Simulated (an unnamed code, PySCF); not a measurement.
A molecule has these computed properties:

| Item | Result |
|---|---|
| orbital gap (PBE/def2-TZVPD, PySCF; gas phase, geometry B3LYP-D3(BJ)/def2-TZVPD) | 5.91 eV |
| highest occupied level (M06-2X/def2-TZVPD, PySCF; gas phase, geometry B3LYP-D3(BJ)/def2-TZVPD) | -17.34 eV |
| highest occupied level (ωB97X/def2-TZVPD, PySCF; gas phase, geometry ωB97X-D3(BJ)/def2-TZVPD) | -18.64 eV |
| highest occupied level (PBE/def2-TZVPD, PySCF; gas phase, geometry B3LYP-D3(BJ)/def2-TZVPD) | -14.92 eV |
| mean static polarisability (ωB97X/def2-TZVPD, PySCF; gas phase, geometry ωB97X-D3(BJ)/def2-TZVPD) | 20.3 bohr³ |
| orbital gap (ωB97X/def2-TZVPD, PySCF; gas phase, geometry ωB97X-D3(BJ)/def2-TZVPD) | 12.56 eV |
| mean static polarisability (PBE/def2-TZVPD, PySCF; gas phase, geometry B3LYP-D3(BJ)/def2-TZVPD) | 21.1 bohr³ |
| mean static polarisability (M06-2X/def2-TZVPD, PySCF; gas phase, geometry B3LYP-D3(BJ)/def2-TZVPD) | 20.0 bohr³ |
| vertical electron affinity (to the doublet; negative means unbound) (CCSD(T)/CBS(aug-cc-pV(T+d)Z,aug-cc-pV(Q+d)Z), the unnamed code; geometry B3LYP-D3(BJ)/def2-TZVP (unnamed code). Frozen core, no spin-orbit coupling) | 6.06 eV |

Problem. To which candidate do these values belong?
A. H2Al+ (SMILES [AlH2+])
B. C2H7Al (SMILES [CH3][AlH][CH3])
C. AlCl3+ (SMILES of the neutral molecule [Cl][Al]([Cl])[Cl], charge +1, multiplicity 2)
D. H2AlBr (SMILES [AlH2][Br])

Solution. A, H2Al+ (SMILES [AlH2+]). The others differ: C2H7Al (SMILES [CH3][AlH][CH3]) has mean static polarisability 58.5 bohr³ (PBE/def2-TZVPD, PySCF; gas phase, geometry ωB97X-D3(BJ)/def2-SVP) and highest occupied level -6.51 eV (PBE/def2-TZVPD, PySCF; gas phase, geometry ωB97X-D3(BJ)/def2-SVP); AlCl3+ (SMILES of the neutral molecule [Cl][Al]([Cl])[Cl], charge +1, multiplicity 2) has mean static polarisability 115 bohr³ (ωB97X/def2-TZVPD, PySCF; gas phase, geometry PBE0-D3(BJ)/def2-SVP) and mean static polarisability 87.1 bohr³ (PBE/def2-TZVPD, PySCF; gas phase, geometry PBE0-D3(BJ)/def2-SVP), two values for different spin distributions, as the unpaired electron sits mostly on one chlorine in ωB97X and is spread over all three in PBE; H2AlBr (SMILES [AlH2][Br]) has mean static polarisability 50.3 bohr³ (ωB97X/def2-TZVPD, PySCF; gas phase, geometry B3LYP-D3(BJ)/def2-TZVP) and highest occupied level -10.62 eV (ωB97X/def2-TZVPD, PySCF; gas phase, geometry B3LYP-D3(BJ)/def2-TZVP).

The unnamed code is a program for electronic structure.
